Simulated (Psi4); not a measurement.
# C3H4F2 (SMILES F/C=C\CF) at CCSD/6-31G(d) (spherical functions)

Aim: the vertical singlet–triplet gap of C3H4F2 at CCSD/6-31G* (spherical functions), from 2 runs. 

The calculation is run with Psi4 1.11.

1 further run of the same task is left out (set aside as unsound or not needed).

### 1 The system as given

C3H4F2: 9 atoms, total charge 0, spin state singlet. SMILES: `F/C=C\CF`. Geometry: relaxed at PBE0-D4/def2-TZVP. This is one conformer, not always the lowest.

Bond lengths: F1–C2 1.336 Å, C2–C3 1.320 Å, C3–C4 1.485 Å, C4–F5 1.387 Å, C2–H6 1.084 Å, C3–H7 1.084 Å, C4–H8 1.095 Å, C4–H9 1.091 Å. Some angles: F1–C2–C3 122.6°, C2–C3–C4 124.9°, C3–C4–F5 109.9°, F1–C2–H6 112.2°, C3–C2–H6 125.2°, C2–C3–H7 117.2°, C4–C3–H7 117.9°, C3–C4–H8 111.0°, C3–C4–H9 111.5°, F5–C4–H8 107.0°.

### 2 The energy at CCSD/6-31G(d) (spherical functions)

job.dat reads:

```
memory 2200 MB

molecule molecule1 {
  F     -1.771300     0.696200    -0.764200
  C     -0.756800    -0.083800    -1.148800
  C      0.269900    -0.355400    -0.364300
  C      0.439500     0.155200     1.019400
  F      1.656600     0.811400     1.133700
  H     -0.888900    -0.458700    -2.156900
  H      1.042400    -1.001300    -0.765600
  H      0.449800    -0.666700     1.742700
  H     -0.352600     0.856800     1.286900
  symmetry c1
  no_reorient
  no_com
}

set basis 6-31G*
set puream true
set e_convergence 1e-09
set d_convergence 1e-08
set scf_type pk
set num_frozen_docc 5

energy("ccsd")
print_variables()
```

The run is started by

```sh
$ psi4 job.dat job.out -n 1
```

job.out:

```text
[...]
  Running in c1 symmetry.
[...]
  Nuclear repulsion =  168.442552110584870
[...]
  Multiplicity = 1
[...]
  Nalpha       = 20
  Nbeta        = 20
[...]
    Number of basis functions: 78
[...]
   @RHF iter   1:  -314.68983720205910   -8.09019e-01   4.72694e-03 ADIIS/DIIS
[...]
   @RHF iter  12:  -314.76248926025193   -6.08225e-12   9.18697e-09 DIIS
[...]
    Orbital Energies [Eh]
    ---------------------
    Doubly Occupied:
       1A    -26.314149     2A    -26.266912     3A    -11.335528
       4A    -11.313952     5A    -11.243039     6A     -1.632779
       7A     -1.577135     8A     -1.089064     9A     -0.949402
      10A     -0.819188    11A     -0.751523    12A     -0.712821
      13A     -0.698561    14A     -0.686853    15A     -0.666686
      16A     -0.622441    17A     -0.587560    18A     -0.523196
      19A     -0.516624    20A     -0.384560
[...]
  @RHF Final Energy:  -314.76248926025193
   => Energetics <=
    Nuclear Repulsion Energy =            168.4425521105848702
    One-Electron Energy =                -769.0261377854887996
    Two-Electron Energy =                 285.8210964146520041
    Total Energy =                       -314.7624892602519253
[...]
 Multipole Moments:
 ------------------------------------------------------------------------------------
     Multipole            Electronic (a.u.)      Nuclear  (a.u.)        Total (a.u.)
 ------------------------------------------------------------------------------------
 L = 1.  Multiply by 2.5417464519 to convert [e a0] to [Debye]
 Dipole X            :          1.7270975           -2.0144480           -0.2873506
 Dipole Y            :        -20.7549467           20.0207034           -0.7342433
 Dipole Z            :         -1.2333999            0.8889272           -0.3444727
 Magnitude           :                                                    0.8604330
[...]
      * MP2 total energy                      = -315.473718007722141
[...]
      * CCSD total energy                     = -315.506596927188468
[...]
```

Run time: 29 s. Hardware: 1 thread of AMD EPYC 7R43 (Zen 3), shared host; peak memory 0.39 GiB.

### 3 The triplet, same level

job.dat reads:

```
memory 2.2 GB

molecule {
  0 3
  F
  C 1 r2
  C 2 r3 1 a3
  C 3 r4 2 a4 1 d4
  F 4 r5 3 a5 2 d5
  H 2 r6 3 a6 4 d6
  H 3 r7 2 a7 6 d7
  H 4 r8 5 a8 3 d8
  H 4 r9 8 a9 5 d9

  r2 = 1.336236
  r3 = 1.320348
  a3 = 122.6449
  r4 = 1.484622
  a4 = 124.87974
  d4 = -0.08389
  r5 = 1.387442
  a5 = 109.85592
  d5 = -124.72774
  r6 = 1.083636
  a6 = 125.19573
  d6 = -179.58305
  r7 = 1.083967
  a7 = 117.17873
  d7 = 0.30447
  r8 = 1.094892
  a8 = 106.9992
  d8 = 120.60351
  r9 = 1.091431
  a9 = 109.11501
  d9 = -116.85365
  symmetry c1
}

set basis 6-31G*
set reference uhf
set puream true
set e_convergence 1e-09
set d_convergence 1e-08
set scf_type pk
set num_frozen_docc 5
set maxiter 100

E = energy("ccsd")
print_variables()
```

The run is started by

```sh
$ psi4 job.dat job.out -n 1
```

job.out:

```text
[...]
  Running in c1 symmetry.
[...]
  Nuclear repulsion =  168.442565641322005
[...]
  Multiplicity = 3
[...]
  Nalpha       = 21
  Nbeta        = 19
[...]
    Number of basis functions: 78
[...]
   @UHF iter   1:  -314.50666773597607   -6.25849e-01   4.64649e-03 ADIIS/DIIS
[...]
   @UHF iter  16:  -314.62695160835386   -2.38742e-12   6.85333e-09 DIIS
[...]
   @S^2 Observed:                2.021719290E+00
[...]
    Orbital Energies [Eh]
    ---------------------
    Alpha Occupied:
       1A    -26.309551     2A    -26.265872     3A    -11.313337
       4A    -11.303867     5A    -11.247066     6A     -1.630563
       7A     -1.579565     8A     -1.136167     9A     -0.963556
      10A     -0.833156    11A     -0.752163    12A     -0.731474
      13A     -0.714841    14A     -0.694966    15A     -0.673831
      16A     -0.626370    17A     -0.590560    18A     -0.544880
      19A     -0.521178    20A     -0.503987    21A     -0.247926
    Alpha Virtual:
      22A      0.243526    23A      0.258566    24A      0.294376
      25A      0.315754    26A      0.335053    27A      0.349869
[...]
  @UHF Final Energy:  -314.62695160835386
   => Energetics <=
    Nuclear Repulsion Energy =            168.4425656413220054
    One-Electron Energy =                -768.9607204317319429
    Two-Electron Energy =                 285.8912031820560173
    Total Energy =                       -314.6269516083538633
  UHF NO Occupations:
  HONO-2 :   19  A 1.9952665
  HONO-1 :   20  A 1.0000000
[...]
 Multipole Moments:
 ------------------------------------------------------------------------------------
     Multipole            Electronic (a.u.)      Nuclear  (a.u.)        Total (a.u.)
 ------------------------------------------------------------------------------------
 L = 1.  Multiply by 2.5417464519 to convert [e a0] to [Debye]
 Dipole X            :         -1.6503247            2.2604607            0.6101360
 Dipole Y            :         -0.0529752            0.4833088            0.4303336
 Dipole Z            :         -1.8578263            2.2445068            0.3866805
 Magnitude           :                                                    0.8408179
[...]
      * MP2 total energy                      = -315.294860652375576
[...]
      * CCSD total energy                     = -315.335749801931627
[...]
```

Run time: 77 s. Hardware: 1 thread of AMD EPYC 7R43 (Zen 3), shared host; peak memory 0.47 GiB.

### 4 Summary of results

At CCSD/6-31G* (spherical functions), 5 core orbitals frozen:

| quantity | value |
| --- | --- |
| singlet: total energy | -315.50660 Eh |
| singlet: HOMO energy (Hartree–Fock orbitals) | -10.46 eV |
| singlet: LUMO energy (Hartree–Fock orbitals) | 4.56 eV |
| singlet: HOMO–LUMO gap (Hartree–Fock orbitals) | 15.02 eV |
| singlet: correlation energy (5 core orbitals frozen) | -744.1 mEh |
| singlet: T1 diagnostic | 0.012 |
| triplet: total energy | -315.33575 Eh |
| triplet: HOMO energy (Hartree–Fock orbitals) (highest over α and β) | -6.75 eV |
| triplet: LUMO energy (Hartree–Fock orbitals) (lowest over α and β) | 1.11 eV |
| triplet: correlation energy (5 core orbitals frozen) | -708.8 mEh |
| triplet: ⟨S²⟩ of the reference determinant | 2.022 |
| triplet: T1 diagnostic | 0.022 |
| vertical energy of the triplet above the singlet | 4.649 eV |

What this shows: At this shape the triplet lies 4.65 eV (449 kJ/mol) above the singlet.
